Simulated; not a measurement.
For 1T (CdI2-type) HfTe2, PBE-D3(BJ) (plane waves, PAW) gives:

| Quantity | Result |
|---|---|
| lattice constant a | 3.888 Å |
| lattice parameter c | 6.568 Å |

What does PBE0 (plane waves, PAW) give for the same quantities?


- lattice constant a: 4.004 Å (goes up by 3.0 %)
- lattice parameter c: 7.122 Å (goes up by 8.4 %)

Changes are worked out from the printed values.

Unless a cell is named, each level is at its own relaxed cell (PBE-D3(BJ) 28.67, PBE0 32.96 Å³/atom).

Levels without +SOC leave out spin–orbit coupling, which shifts energies and cells of such heavy elements.

Caveats: the cell comes from a level without a dispersion term, which matters for the spacing of layers, chains or molecules (PBE0); the relaxation could not lower the start's symmetry, so the cell can be a saddle point above a distorted one (PBE-D3(BJ), PBE0). The program's density-functional and Hartree–Fock values are scalar-relativistic unless marked +SOC, with PAW data made under PBE.
